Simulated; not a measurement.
Input (SVWN5/def2-TZVPD):

Input:
```yaml
crystal:
  periodic: [false, false, false]
  atoms:
    - {symbol: C, position_ang: [-0.14705728, -0.01302798, 0.65292698]}
    - {symbol: F, position_ang: [0.01653730, 1.14223575, -0.25159314]}
    - {symbol: F, position_ang: [-0.01718667, -1.12927050, -0.30451251]}
    - {symbol: H, position_ang: [0.88818797, -0.03851944, 1.08738899]}
basis:
  gaussian:
    orbitals: def2-TZVPD
hamiltonian:
  xc: {name: SVWN5}
total_charge: -1
output: {forces: true}
```

End of the output:

```
mean field: 0.29 GiB planned
mean field evaluation 1: about -6438.3002 eV, gradient 6.2e1 eV
mean field evaluation 2: about -6420.2957 eV, gradient 1.3e2 eV
mean field evaluation 4: about -6444.2722 eV, gradient 7.5e0 eV
mean field evaluation 8: about -6444.4158 eV, gradient 3.2e-2 eV
mean field evaluation 16: about -6444.4031 eV, gradient 3.8e-5 eV
mean field -6444.40305999 eV, -236.8274442813 hartree, gradient 2.9e-5 eV, S^2 0.000000; 0 other end points of the search recorded, 0 dependent functions left out
the calculation of the forces begins
reference -6444.40309663 eV, -236.8274456279 hartree; 13, 13 occupied and 113, 113 virtual orbitals, 619 factors
Total energy: -6444.40309663 eV, -236.8274456279 hartree
Atom 0 at    -0.147057    -0.013028     0.652927 Å, force    -0.095330     0.020005    -0.797933 eV/Å
Atom 1 at     0.016537     1.142236    -0.251593 Å, force    -0.054959    -0.494797     0.356852 eV/Å
Atom 2 at    -0.017187    -1.129271    -0.304513 Å, force    -0.040501     0.479058     0.379540 eV/Å
Atom 3 at     0.888188    -0.038519     1.087389 Å, force     0.190790    -0.004266     0.061541 eV/Å
Dipole moment:     0.369905     0.000954    -0.276696 e Å
```
